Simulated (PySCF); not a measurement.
H4Si, charge -1, doublet, at the geometry of the source list (a state made from the parent by changing its charge; the spin is typed, not shown lowest) (in this run its highest filled SCF level lies above zero, so its values depend strongly on the basis, on diffuse functions most of all). Base run: PBE/6-31G (PySCF).

Input for PySCF:
```python
from pyscf import gto, scf, dft

mol = gto.M(
    atom='''
Si    0.000000   -0.000000   -0.000000
H    -0.166900    1.206900   -0.804900
H    -0.733900    0.145900    1.254000
H     1.417600   -0.202000    0.286300
H    -0.516800   -1.150900   -0.735400
''',
    basis='6-31g',
    charge=-1,
    spin=1,
    verbose=4,
)

mf = dft.UKS(mol)
mf.xc = 'pbe'
mf.kernel()
```

The base run was repeated with changes; each row names its change, and settings that it needs were set with it.

| change | ΔE vs base (mEh) | fitting functions |
|---|---|---|
| base | 0.000 | - |
| auxbasis = cc-pvdz-jkfit | -0.173 | 204 |
| auxbasis = def2-universal-jfit | -0.644 | 95 |
| auxbasis = default (with mf = mf.density_fit()) | -0.173 | 204 |
| auxbasis = even-tempered beta=3.0 | -5.302 | 102 |
| auxbasis = cc-pvqz-jkfit | -0.087 | 352 |
| auxbasis = even-tempered beta=1.6 | -3.615 | 227 |
| auxbasis = even-tempered beta=2.0 | -4.249 | 151 |
| auxbasis = cc-pvtz-jkfit | -0.169 | 241 |
| auxbasis = def2-svp-ri | -447.1 | 118 |

A fitting set is made for a task (jfit for Coulomb, jkfit for Coulomb and exchange, ri for correlation) and for a family of orbital bases.

Open shells are given as the SCF converged; they aren't shown to be the lowest states, and a large step between rows can be another state.
